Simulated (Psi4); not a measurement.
# SiS (SMILES [Si-]#[S+]) at M06-2X/6-311+G(d,p) (sweep point 6)

What is the vertical singlet–triplet gap of SiS at M06-2X/6-311+G** (sweep point 6)? The job is set up through a Python script.

The results are computed with Psi4 1.11.

4 further runs of the same task are left out: 4 set aside as unsound or not needed.

## 1. The system as given

The species is SiS (2 atoms), meant as a singlet with charge 0. SMILES: `[Si-]#[S+]`. The bond length is the measured one.

Bond lengths: Si1–S2 1.929 Å.

## 2. A single-point energy at M06-2X/6-311+G(d,p) (sweep point 6)

ssi.py

```python
import psi4

psi4.set_memory('1600 MB')
psi4.set_num_threads(1)
psi4.core.set_output_file('ssi.out', False)

molecule = psi4.geometry("""
0 1
Si     0.000000     0.000000     0.000000
S      0.000000     0.000000     1.929321
symmetry c1
""")

psi4.set_options({
    'basis': '6-311+G**',
    'puream': True,
    'scf_type': 'pk',
    'dft_radial_points': 99,
    'dft_spherical_points': 590,
})

energy_value = psi4.energy("m06-2x", molecule=molecule)
print(f'total energy {energy_value:.8f} hartree = {energy_value * 27.211386:.5f} eV')
```

Started as:

```sh
$ python ssi.py
```

ssi.out:

```text
[...]
  Running in c1 symmetry.
[...]
  Nuclear repulsion =   61.439073741528752
[...]
  Multiplicity = 1
[...]
  Nalpha       = 15
  Nbeta        = 15
[...]
    Number of basis functions: 60
[...]
   @RKS iter   1:  -687.60535488754590   -3.95249e-01   7.92500e-03 DIIS/ADIIS
[...]
   @RKS iter   8:  -687.67169043065780   -1.11165e-08   1.58079e-07 DIIS
[...]
    Orbital Energies [Eh]
    ---------------------
    Doubly Occupied:
       1A    -89.885904     2A    -67.049358     3A     -8.253471
       4A     -6.171766     5A     -6.171435     6A     -6.171435
       7A     -5.597121     8A     -3.905611     9A     -3.905611
      10A     -3.903567    11A     -0.801523    12A     -0.500883
      13A     -0.343701    14A     -0.343701    15A     -0.335137
[...]
  @RKS Final Energy:  -687.67169043065780
   => Energetics <=
    Nuclear Repulsion Energy =             61.4390737415287518
    One-Electron Energy =               -1073.6749534729206061
    Two-Electron Energy =                 346.6226019640469644
    DFT Exchange-Correlation Energy =     -22.0584126633129038
    Empirical Dispersion Energy =           0.0000000000000000
    VV10 Nonlocal Energy =                  0.0000000000000000
    Total Energy =                       -687.6716904306578044
[...]
 Multipole Moments:
 ------------------------------------------------------------------------------------
     Multipole            Electronic (a.u.)      Nuclear  (a.u.)        Total (a.u.)
 ------------------------------------------------------------------------------------
 L = 1.  Multiply by 2.5417464519 to convert [e a0] to [Debye]
 Dipole X            :         -0.0000000            0.0000000           -0.0000000
 Dipole Y            :          0.0000000            0.0000000            0.0000000
 Dipole Z            :         -0.8282216            0.0013275           -0.8268941
 Magnitude           :                                                    0.8268941
[...]
```

Standard output:

```text
total energy -687.67169043 hartree = -18712.49981 eV
```

It took 3.6 s on 1 thread of Intel Xeon 6975P-C (Granite Rapids), shared host; peak memory 0.61 GiB.

## 3. The triplet, same level

run.py

```python
import psi4

psi4.set_memory('1600 MB')
psi4.set_num_threads(1)
psi4.set_output_file('output.dat', False)

molecule = psi4.geometry("""
0 3
Si     0.000000     0.000000     0.000000
S      0.000000     0.000000     1.929321
symmetry c1
""")

psi4.set_options({
    'reference': 'uks',
    'puream': True,
    'scf_type': 'pk',
    'dft_radial_points': 99,
    'dft_spherical_points': 590,
    'maxiter': 150,
})

e, wfn = psi4.energy("m06-2x/6-311+G**", return_wfn=True)
print(f'm06-2x/6-311+G** energy: {e:.10f} Eh')
```

Started as:

```sh
$ python run.py
```

output.dat:

```text
[...]
  Running in c1 symmetry.
[...]
  Nuclear repulsion =   61.439073741528752
[...]
  Multiplicity = 3
[...]
  Nalpha       = 16
  Nbeta        = 14
[...]
    Number of basis functions: 60
[...]
   @UKS iter   1:  -687.47584872094399   -2.65743e-01   7.84993e-03 ADIIS/DIIS
[...]
   @UKS iter  10:  -687.54701746122828   -3.89123e-07   8.64108e-07 DIIS
[...]
   @S^2 Observed:                2.014426345E+00
[...]
    Orbital Energies [Eh]
    ---------------------
    Alpha Occupied:
       1A    -89.900837     2A    -67.071316     3A     -8.265635
       4A     -6.191395     5A     -6.183048     6A     -6.182496
       7A     -5.616005     8A     -3.929555     9A     -3.928407
      10A     -3.926162    11A     -0.821144    12A     -0.539828
      13A     -0.381783    14A     -0.366719    15A     -0.353387
      16A     -0.209412
    Alpha Virtual:
      17A     -0.082642    18A      0.016192    19A      0.024995
      20A      0.040391    21A      0.049978    22A      0.070428
      23A      0.082932    24A      0.087742    25A      0.102089
[...]
  @UKS Final Energy:  -687.54701746122828
   => Energetics <=
    Nuclear Repulsion Energy =             61.4390737415287518
    One-Electron Energy =               -1073.1798125801060451
    Two-Electron Energy =                 346.2453552568233590
    DFT Exchange-Correlation Energy =     -22.0516338794745010
    Empirical Dispersion Energy =           0.0000000000000000
    VV10 Nonlocal Energy =                  0.0000000000000000
    Total Energy =                       -687.5470174612283927
[...]
 Multipole Moments:
 ------------------------------------------------------------------------------------
     Multipole            Electronic (a.u.)      Nuclear  (a.u.)        Total (a.u.)
 ------------------------------------------------------------------------------------
 L = 1.  Multiply by 2.5417464519 to convert [e a0] to [Debye]
 Dipole X            :         -0.0000003            0.0000000           -0.0000003
 Dipole Y            :          0.0000000            0.0000000            0.0000000
 Dipole Z            :         -1.0049380            0.0013275           -1.0036105
 Magnitude           :                                                    1.0036105
[...]
```

On the terminal:

```text
m06-2x/6-311+G** energy: -687.5470174612 Eh
```

Wall time 5.4 s (1 thread of Intel Xeon 6975P-C (Granite Rapids), shared host); peak memory 0.61 GiB.

## 4. Summary of results

At M06-2X/6-311+G** (sweep point 6):

```
                                        quantity          value
                           singlet: total energy  -687.67169 Eh
                          singlet: dipole moment         2.10 D
                            singlet: HOMO energy       -9.12 eV
                            singlet: LUMO energy       -1.64 eV
                          singlet: HOMO–LUMO gap        7.48 eV
                           triplet: total energy  -687.54702 Eh
                          triplet: dipole moment         2.55 D
     triplet: HOMO energy (highest over α and β)       -5.70 eV
      triplet: LUMO energy (lowest over α and β)       -4.88 eV
                                   triplet: ⟨S²⟩          2.014
vertical energy of the triplet above the singlet       3.393 eV
```

**Reading.** At this shape the triplet lies 3.39 eV (327 kJ/mol) above the singlet.
